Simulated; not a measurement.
# C2H6O3: geometry and frequencies at several levels, part 2 of 4

Wanted for C2H6O3: geometry and frequencies at several levels.

Gaussian bases.

## Step 3: Relaxation, HF/STO-3G

File input.yaml:

```yaml
crystal:
  periodic: [false, false, false]
  atoms:
    - { symbol: O, position_ang: [0.00016991, -1.41480971, 1.63816473] }
    - { symbol: O, position_ang: [-0.86728191, -0.81387829, -0.89561437] }
    - { symbol: C, position_ang: [-0.20255168, 0.10400506, -1.35524845] }
    - { symbol: C, position_ang: [0.65322757, 1.06879669, -0.56998652] }
    - { symbol: O, position_ang: [0.51111904, 1.10052644, 0.80099588] }
    - { symbol: H, position_ang: [-0.68908301, -1.20235072, 2.29526747] }
    - { symbol: H, position_ang: [-0.49827874, -1.39873164, 0.78083525] }
    - { symbol: H, position_ang: [-0.15552247, 0.26474619, -2.47568036] }
    - { symbol: H, position_ang: [1.69912346, 0.8373636, -0.93942659] }
    - { symbol: H, position_ang: [0.45304471, 2.08238388, -0.99719457] }
    - { symbol: H, position_ang: [0.49524313, 0.1663185, 1.16265752] }
basis:
  gaussian: { orbitals: STO-3G }
hamiltonian:
  xc: hf
relax:
  f_tol: 0.002
  max_steps: 150
```

Run with:

```
$ dft run input.yaml --threads 4 --pin off --max-ram 10240MiB --backend cpu --events-out ev --progress --plain --runs-dir out
```

Output:

```text
Warning: RAYON_NUM_THREADS=4 ignored (pool sized by the plan → 4); use --threads N
The last accepted step is kept in <dir> (removed where the run ends without a failure and the disk answers)
Engine: dft, x86_64-unknown-linux-gnu
Functional definition: HF
  exchange = exact_x
  correlation = 0
474 factors; integrals over basis functions are off by at most 1.2e-5 eV
mean field evaluation 1: about -8150.8277 eV, gradient 4.0e1 eV
mean field evaluation 2: about -8151.0253 eV, gradient 4.0e1 eV
mean field evaluation 4: about -8156.3528 eV, gradient 3.2e0 eV
mean field evaluation 8: about -8156.4194 eV, gradient 1.6e-1 eV
mean field -8156.41956976 eV, -299.7428905688 hartree, gradient 1.7e-5 eV, S^2 0.000000; 0 other end points of the search recorded, 0 dependent functions left out
the calculation of the forces begins
reference -8156.41956976 eV, -299.7428905688 hartree; 21, 21 occupied and 10, 10 virtual orbitals, 474 factors
relax step   1: F+E_penalty+E_count = -8156.41956976 eV  Δ(F+E_penalty+E_count) = +0.000e0 eV  max|allowed force component| = 2.537e0 eV/Å  Δτ_max = 0.0000 Å  (29 SCF iters, accepted)
these checks for a lower state are left out or cut short: starts, cluster_reference, orbital_swaps, neighbouring_geometries, increment
474 factors; integrals over basis functions are off by at most 1.1e-5 eV
mean field evaluation 16: about -8156.5677 eV, gradient 3.6e-1 eV
mean field -8156.56822847 eV, -299.7483536756 hartree, gradient 1.6e-5 eV, S^2 0.000000; 0 other end points of the search recorded, 0 dependent functions left out
the calculation of the forces begins
reference -8156.56822847 eV, -299.7483536756 hartree; 21, 21 occupied and 10, 10 virtual orbitals, 474 factors
relax step   2: F+E_penalty+E_count = -8156.56822847 eV  Δ(F+E_penalty+E_count) = -1.487e-1 eV  max|allowed force component| = 2.035e0 eV/Å  Δτ_max = 0.1309 Å  (35 SCF iters, accepted)
these checks for a lower state are left out or cut short: starts, cluster_reference, orbital_swaps, neighbouring_geometries, increment
474 factors; integrals over basis functions are off by at most 1.1e-5 eV
mean field -8156.62054570 eV, -299.7502762986 hartree, gradient 2.5e-5 eV, S^2 0.000000; 0 other end points of the search recorded, 0 dependent functions left out
the calculation of the forces begins
reference -8156.62054570 eV, -299.7502762986 hartree; 21, 21 occupied and 10, 10 virtual orbitals, 474 factors
relax step   3: F+E_penalty+E_count = -8156.62054570 eV  Δ(F+E_penalty+E_count) = -5.232e-2 eV  max|allowed force component| = 7.455e-1 eV/Å  Δτ_max = 0.0569 Å  (29 SCF iters, accepted)
these checks for a lower state are left out or cut short: starts, cluster_reference, orbital_swaps, neighbouring_geometries, increment
474 factors; integrals over basis functions are off by at most 1.1e-5 eV
mean field evaluation 32: about -8156.6398 eV, gradient 2.8e-4 eV
mean field -8156.63980814 eV, -299.7509841800 hartree, gradient 1.7e-5 eV, S^2 0.000000; 0 other end points of the search recorded, 0 dependent functions left out
the calculation of the forces begins
reference -8156.63980814 eV, -299.7509841800 hartree; 21, 21 occupied and 10, 10 virtual orbitals, 474 factors
relax step   4: F+E_penalty+E_count = -8156.63980814 eV  Δ(F+E_penalty+E_count) = -1.926e-2 eV  max|allowed force component| = 4.902e-1 eV/Å  Δτ_max = 0.1716 Å  (35 SCF iters, accepted)
these checks for a lower state are left out or cut short: starts, cluster_reference, orbital_swaps, neighbouring_geometries, increment
474 factors; integrals over basis functions are off by at most 1.5e-5 eV
mean field -8156.61202011 eV, -299.7499629889 hartree, gradient 1.4e-5 eV, S^2 0.000000; 0 other end points of the search recorded, 0 dependent functions left out
the calculation of the forces begins
reference -8156.61202011 eV, -299.7499629889 hartree; 21, 21 occupied and 10, 10 virtual orbitals, 474 factors
relax step   5: F+E_penalty+E_count = -8156.61202011 eV  Δ(F+E_penalty+E_count) = +2.779e-2 eV  max|allowed force component| = 1.233e0 eV/Å  Δτ_max = 0.1269 Å  (36 SCF iters, rejected (line search))
these checks for a lower state are left out or cut short: starts, cluster_reference, orbital_swaps, neighbouring_geometries, increment
474 factors; integrals over basis functions are off by at most 1.2e-5 eV
mean field -8156.65543425 eV, -299.7515584291 hartree, gradient 2.6e-5 eV, S^2 0.000000; 0 other end points of the search recorded, 0 dependent functions left out
the calculation of the forces begins
reference -8156.65543425 eV, -299.7515584291 hartree; 21, 21 occupied and 10, 10 virtual orbitals, 474 factors
relax step   6: F+E_penalty+E_count = -8156.65543425 eV  Δ(F+E_penalty+E_count) = -1.563e-2 eV  max|allowed force component| = 1.459e-1 eV/Å  Δτ_max = 0.0624 Å  (29 SCF iters, accepted)
these checks for a lower state are left out or cut short: starts, cluster_reference, orbital_swaps, neighbouring_geometries, increment
474 factors; integrals over basis functions are off by at most 1.2e-5 eV
mean field -8156.65794995 eV, -299.7516508795 hartree, gradient 2.3e-5 eV, S^2 0.000000; 0 other end points of the search recorded, 0 dependent functions left out
the calculation of the forces begins
reference -8156.65794995 eV, -299.7516508795 hartree; 21, 21 occupied and 10, 10 virtual orbitals, 474 factors
relax step   7: F+E_penalty+E_count = -8156.65794995 eV  Δ(F+E_penalty+E_count) = -2.516e-3 eV  max|allowed force component| = 8.158e-2 eV/Å  Δτ_max = 0.0358 Å  (30 SCF iters, accepted)
these checks for a lower state are left out or cut short: starts, cluster_reference, orbital_swaps, neighbouring_geometries, increment
474 factors; integrals over basis functions are off by at most 1.2e-5 eV
mean field evaluation 64: about -8156.6457 eV, gradient 2.2e-5 eV
mean field -8156.64571688 eV, -299.7512013222 hartree, gradient 2.2e-5 eV, S^2 0.000000; 0 other end points of the search recorded, 0 dependent functions left out
the calculation of the forces begins
reference -8156.64571688 eV, -299.7512013222 hartree; 21, 21 occupied and 10, 10 virtual orbitals, 474 factors
relax step   8: F+E_penalty+E_count = -8156.64571688 eV  Δ(F+E_penalty+E_count) = +1.223e-2 eV  max|allowed force component| = 8.576e-1 eV/Å  Δτ_max = 0.0302 Å  (29 SCF iters, rejected (line search))
these checks for a lower state are left out or cut short: starts, cluster_reference, orbital_swaps, neighbouring_geometries, increment
474 factors; integrals over basis functions are off by at most 1.2e-5 eV
mean field -8156.65877771 eV, -299.7516812989 hartree, gradient 1.7e-5 eV, S^2 0.000000; 0 other end points of the search recorded, 0 dependent functions left out
the calculation of the forces begins
reference -8156.65877771 eV, -299.7516812989 hartree; 21, 21 occupied and 10, 10 virtual orbitals, 474 factors
relax step   9: F+E_penalty+E_count = -8156.65877771 eV  Δ(F+E_penalty+E_count) = -8.278e-4 eV  max|allowed force component| = 5.093e-2 eV/Å  Δτ_max = 0.0150 Å  (31 SCF iters, accepted)
these checks for a lower state are left out or cut short: starts, cluster_reference, orbital_swaps, neighbouring_geometries, increment
474 factors; integrals over basis functions are off by at most 1.2e-5 eV
mean field -8156.65990703 eV, -299.7517228006 hartree, gradient 1.8e-5 eV, S^2 0.000000; 0 other end points of the search recorded, 0 dependent functions left out
the calculation of the forces begins
reference -8156.65990703 eV, -299.7517228006 hartree; 21, 21 occupied and 10, 10 virtual orbitals, 474 factors
relax step  10: F+E_penalty+E_count = -8156.65990703 eV  Δ(F+E_penalty+E_count) = -1.129e-3 eV  max|allowed force component| = 8.522e-2 eV/Å  Δτ_max = 0.0603 Å  (30 SCF iters, accepted)
these checks for a lower state are left out or cut short: starts, cluster_reference, orbital_swaps, neighbouring_geometries, increment
474 factors; integrals over basis functions are off by at most 1.2e-5 eV
mean field -8156.65984214 eV, -299.7517204161 hartree, gradient 2.2e-5 eV, S^2 0.000000; 0 other end points of the search recorded, 0 dependent functions left out
the calculation of the forces begins
reference -8156.65984214 eV, -299.7517204161 hartree; 21, 21 occupied and 10, 10 virtual orbitals, 474 factors
relax step  11: F+E_penalty+E_count = -8156.65984214 eV  Δ(F+E_penalty+E_count) = +6.489e-5 eV  max|allowed force component| = 1.224e-1 eV/Å  Δτ_max = 0.0083 Å  (29 SCF iters, rejected (line search))
these checks for a lower state are left out or cut short: starts, cluster_reference, orbital_swaps, neighbouring_geometries, increment
474 factors; integrals over basis functions are off by at most 1.2e-5 eV
mean field -8156.66026736 eV, -299.7517360425 hartree, gradient 1.4e-5 eV, S^2 0.000000; 0 other end points of the search recorded, 0 dependent functions left out
the calculation of the forces begins
reference -8156.66026736 eV, -299.7517360425 hartree; 21, 21 occupied and 10, 10 virtual orbitals, 474 factors
relax step  12: F+E_penalty+E_count = -8156.66026736 eV  Δ(F+E_penalty+E_count) = -3.603e-4 eV  max|allowed force component| = 3.850e-2 eV/Å  Δτ_max = 0.0040 Å  (30 SCF iters, accepted)
these checks for a lower state are left out or cut short: starts, cluster_reference, orbital_swaps, neighbouring_geometries, increment
474 factors; integrals over basis functions are off by at most 1.2e-5 eV
mean field evaluation 96: about -8156.6604 eV, gradient 3.1e-4 eV
mean field -8156.66041382 eV, -299.7517414250 hartree, gradient 1.7e-5 eV, S^2 0.000000; 0 other end points of the search recorded, 0 dependent functions left out
the calculation of the forces begins
reference -8156.66041382 eV, -299.7517414250 hartree; 21, 21 occupied and 10, 10 virtual orbitals, 474 factors
relax step  13: F+E_penalty+E_count = -8156.66041382 eV  Δ(F+E_penalty+E_count) = -1.465e-4 eV  max|allowed force component| = 2.795e-2 eV/Å  Δτ_max = 0.0164 Å  (30 SCF iters, accepted)
these checks for a lower state are left out or cut short: starts, cluster_reference, orbital_swaps, neighbouring_geometries, increment
474 factors; integrals over basis functions are off by at most 1.2e-5 eV
mean field -8156.66043797 eV, -299.7517423124 hartree, gradient 1.6e-5 eV, S^2 0.000000; 0 other end points of the search recorded, 0 dependent functions left out
the calculation of the forces begins
reference -8156.66043797 eV, -299.7517423124 hartree; 21, 21 occupied and 10, 10 virtual orbitals, 474 factors
relax step  14: F+E_penalty+E_count = -8156.66043797 eV  Δ(F+E_penalty+E_count) = -2.415e-5 eV  max|allowed force component| = 5.723e-2 eV/Å  Δτ_max = 0.0105 Å  (31 SCF iters, accepted)
these checks for a lower state are left out or cut short: starts, cluster_reference, orbital_swaps, neighbouring_geometries, increment
474 factors; integrals over basis functions are off by at most 1.2e-5 eV
mean field -8156.66053706 eV, -299.7517459538 hartree, gradient 1.4e-5 eV, S^2 0.000000; 0 other end points of the search recorded, 0 dependent functions left out
the calculation of the forces begins
reference -8156.66053706 eV, -299.7517459538 hartree; 21, 21 occupied and 10, 10 virtual orbitals, 474 factors
relax step  15: F+E_penalty+E_count = -8156.66053706 eV  Δ(F+E_penalty+E_count) = -9.909e-5 eV  max|allowed force component| = 1.036e-2 eV/Å  Δτ_max = 0.0040 Å  (32 SCF iters, accepted)
these checks for a lower state are left out or cut short: starts, cluster_reference, orbital_swaps, neighbouring_geometries, increment
474 factors; integrals over basis functions are off by at most 1.2e-5 eV
mean field -8156.66054619 eV, -299.7517462893 hartree, gradient 1.4e-5 eV, S^2 0.000000; 0 other end points of the search recorded, 0 dependent functions left out
the calculation of the forces begins
reference -8156.66054619 eV, -299.7517462893 hartree; 21, 21 occupied and 10, 10 virtual orbitals, 474 factors
relax step  16: F+E_penalty+E_count = -8156.66054619 eV  Δ(F+E_penalty+E_count) = -9.130e-6 eV  max|allowed force component| = 3.813e-3 eV/Å  Δτ_max = 0.0031 Å  (32 SCF iters, accepted)
these checks for a lower state are left out or cut short: starts, cluster_reference, orbital_swaps, neighbouring_geometries, increment
474 factors; integrals over basis functions are off by at most 1.2e-5 eV
mean field -8156.66054741 eV, -299.7517463340 hartree, gradient 1.4e-5 eV, S^2 0.000000; 0 other end points of the search recorded, 0 dependent functions left out
the calculation of the forces begins
reference -8156.66054741 eV, -299.7517463340 hartree; 21, 21 occupied and 10, 10 virtual orbitals, 474 factors
relax step  17: F+E_penalty+E_count = -8156.66054741 eV  Δ(F+E_penalty+E_count) = -1.216e-6 eV  max|allowed force component| = 8.751e-3 eV/Å  Δτ_max = 0.0029 Å  (32 SCF iters, accepted)
these checks for a lower state are left out or cut short: starts, cluster_reference, orbital_swaps, neighbouring_geometries, increment
474 factors; integrals over basis functions are off by at most 1.2e-5 eV
mean field evaluation 128: about -8156.4237 eV, gradient 3.7e-1 eV
mean field -8156.66055042 eV, -299.7517464448 hartree, gradient 1.4e-5 eV, S^2 0.000000; 0 other end points of the search recorded, 0 dependent functions left out
the calculation of the forces begins
reference -8156.66055042 eV, -299.7517464448 hartree; 21, 21 occupied and 10, 10 virtual orbitals, 474 factors
relax step  18: F+E_penalty+E_count = -8156.66055042 eV  Δ(F+E_penalty+E_count) = -3.013e-6 eV  max|allowed force component| = 2.117e-3 eV/Å  Δτ_max = 0.0008 Å  (32 SCF iters, accepted)
these checks for a lower state are left out or cut short: starts, cluster_reference, orbital_swaps, neighbouring_geometries, increment
474 factors; integrals over basis functions are off by at most 1.2e-5 eV
mean field -8156.66055075 eV, -299.7517464571 hartree, gradient 2.7e-5 eV, S^2 0.000000; 0 other end points of the search recorded, 0 dependent functions left out
the calculation of the forces begins
reference -8156.66055075 eV, -299.7517464571 hartree; 21, 21 occupied and 10, 10 virtual orbitals, 474 factors
relax step  19: F+E_penalty+E_count = -8156.66055075 eV  Δ(F+E_penalty+E_count) = -3.351e-7 eV  max|allowed force component| = 7.999e-4 eV/Å  Δτ_max = 0.0004 Å  (30 SCF iters, accepted)
474 factors; integrals over basis functions are off by at most 1.2e-5 eV
mean field -8156.66055075 eV, -299.7517464571 hartree, gradient 1.3e-5 eV, S^2 0.000000; 1 other end points of the search recorded, 0 dependent functions left out
the calculation of the forces begins
reference -8156.66055075 eV, -299.7517464571 hartree; 21, 21 occupied and 10, 10 virtual orbitals, 474 factors
Total energy: -8156.66055075 eV, -299.7517464571 hartree
Atom 0 at     0.106379    -1.248146     1.564367 Å, force    -0.000441    -0.000093     0.000059 eV/Å
Atom 1 at    -0.873036    -0.845487    -0.906395 Å, force    -0.000390    -0.000801    -0.000072 eV/Å
Atom 2 at    -0.263955     0.102387    -1.376541 Å, force     0.000267     0.000791     0.000569 eV/Å
Atom 3 at     0.693135     1.035041    -0.574729 Å, force     0.000297    -0.000313     0.000606 eV/Å
Atom 4 at     0.337379     1.227934     0.790102 Å, force     0.000107     0.000241     0.000125 eV/Å
Atom 5 at    -0.604245    -1.329628     2.242010 Å, force     0.000314     0.000221     0.000035 eV/Å
Atom 6 at    -0.384811    -1.449110     0.731603 Å, force     0.000207     0.000328    -0.000419 eV/Å
Atom 7 at    -0.351921     0.350638    -2.449970 Å, force    -0.000157    -0.000315    -0.000319 eV/Å
Atom 8 at     1.708167     0.627087    -0.695385 Å, force     0.000027    -0.000027     0.000134 eV/Å
Atom 9 at     0.682705     2.010020    -1.070996 Å, force    -0.000114     0.000550    -0.000605 eV/Å
Atom 10 at     0.349412     0.313634     1.190702 Å, force    -0.000117    -0.000581    -0.000113 eV/Å
Dipole moment:    -0.118003    -0.183518    -0.242563 e Å
```

Wall time 5.6 s (4 threads of Intel Xeon Platinum 8375C at 2.90GHz (Ice Lake), shared host); peak memory 0.1 GiB.

The steps of the relaxation:

```
step  E - E(step 1) (eV)  largest force component (eV/Å)
   1              0.0000                          2.5375
   2             -0.1487                          2.0349
   3             -0.2010                          0.7455
   4             -0.2202                          0.4902
   5             -0.1924                          1.2332
   6             -0.2359                          0.1459
   7             -0.2384                          0.0816
   8             -0.2261                          0.8576
   9             -0.2392                          0.0509
  10             -0.2403                          0.0852
  11             -0.2403                          0.1224
  12             -0.2407                          0.0385
  13             -0.2408                          0.0280
  14             -0.2409                          0.0572
  15             -0.2410                          0.0104
  16             -0.2410                          0.0038
  17             -0.2410                          0.0088
  18             -0.2410                          0.0021
  19             -0.2410                          0.0008
```

Step 1 is the start. Steps 5, 8, 11 were tried and not accepted.

Before: Bond lengths: O2–C3 1.223 Å, C3–C4 1.510 Å, C4–O5 1.379 Å, O1–H6 0.976 Å, O1–H7 0.992 Å, C3–H8 1.133 Å, C4–H9 1.133 Å, C4–H10 1.118 Å, O5–H11 1.002 Å. Angles: O2–C3–C4 126.3°, O2–C3–H8 120.1°, C4–C3–H8 113.6°, C3–C4–O5 118.3°, C3–C4–H9 102.9°, C3–C4–H10 106.2°, O5–C4–H9 115.1°, O5–C4–H10 109.9°, H9–C4–H10 103.1°, C4–O5–H11 109.8°, H6–O1–H7 102.9°.

After: Bond lengths: O2–C3 1.221 Å, C3–C4 1.558 Å, C4–O5 1.424 Å, O1–H6 0.985 Å, O1–H7 0.987 Å, C3–H8 1.105 Å, C4–H9 1.101 Å, C4–H10 1.094 Å, O5–H11 0.998 Å. Angles: O2–C3–C4 125.0°, O2–C3–H8 120.6°, C4–C3–H8 114.5°, C3–C4–O5 114.9°, C3–C4–H9 106.7°, C3–C4–H10 107.1°, O5–C4–H9 112.7°, O5–C4–H10 108.2°, H9–C4–H10 106.8°, C4–O5–H11 104.9°, H6–O1–H7 101.8°.

## Step 4: Frequencies, HF/STO-3G

File input.yaml:

```yaml
crystal:
  periodic: [false, false, false]
  atoms:
    - { symbol: O, position_ang: [0.10637859, -1.24814645, 1.56436735] }
    - { symbol: O, position_ang: [-0.87303579, -0.84548748, -0.90639479] }
    - { symbol: C, position_ang: [-0.26395513, 0.10238713, -1.37654066] }
    - { symbol: C, position_ang: [0.69313542, 1.03504111, -0.57472875] }
    - { symbol: O, position_ang: [0.33737875, 1.22793371, 0.7901022] }
    - { symbol: H, position_ang: [-0.60424464, -1.32962764, 2.24201012] }
    - { symbol: H, position_ang: [-0.38481101, -1.44910973, 0.73160279] }
    - { symbol: H, position_ang: [-0.35192051, 0.35063774, -2.44996966] }
    - { symbol: H, position_ang: [1.7081669, 0.62708729, -0.69538458] }
    - { symbol: H, position_ang: [0.68270522, 2.01002024, -1.07099645] }
    - { symbol: H, position_ang: [0.34941221, 0.31363408, 1.19070242] }
basis:
  gaussian: { orbitals: STO-3G }
hamiltonian:
  xc: hf
phonons: {}
```

Run with:

```
$ dft run input.yaml --threads 4 --pin off --max-ram 10240MiB --backend cpu --events-out ev --progress --plain --runs-dir out
```

Output, shortened:

```text
Warning: RAYON_NUM_THREADS=4 ignored (pool sized by the plan → 4); use --threads N
[...]
[... 1 set-up line as earlier in the session ...]
[...]
472 factors; integrals over basis functions are off by at most 1.1e-5 eV
[...]
mean field -8156.66054683 eV, -299.7517463128 hartree, gradient 2.2e-5 eV, S^2 0.000000; 0 other end points of the search recorded, 0 dependent functions left out
[...]
reference -8156.66054683 eV, -299.7517463128 hartree; 21, 21 occupied and 10, 10 virtual orbitals, 472 factors
[...]
Atom 9 at     0.682705     2.010020    -1.070996 Å, force    -0.000110     0.000542    -0.000613 eV/Å
Atom 10 at     0.349412     0.313634     1.190702 Å, force    -0.000208    -0.000561    -0.000112 eV/Å
Dipole moment:    -0.118004    -0.183518    -0.242562 e Å
Vibrations: 101.68 125.70 201.93 296.45 344.36 375.38 485.87 605.89 719.55 931.14 984.15 1006.64 1205.09 1312.21 1446.05 1604.89 1642.02 1802.58 1875.00 2094.87 2144.20 3527.29 3538.49 3661.61 4058.12 4170.27 4405.47 cm⁻¹, zero-point energy 2.768996 eV
```

It took 13 s on 4 threads of Intel Xeon Platinum 8375C at 2.90GHz (Ice Lake), shared host; peak memory 0.094 GiB.

Harmonic frequencies (cm⁻¹; negative: imaginary): 102, 126, 202, 296, 344, 375, 486, 606, 720, 931, 984, 1007, 1205, 1312, 1446, 1605, 1642, 1803, 1875, 2095, 2144, 3527, 3538, 3662, 4058, 4170, 4405.

(Part 2 of 4 ends here.)
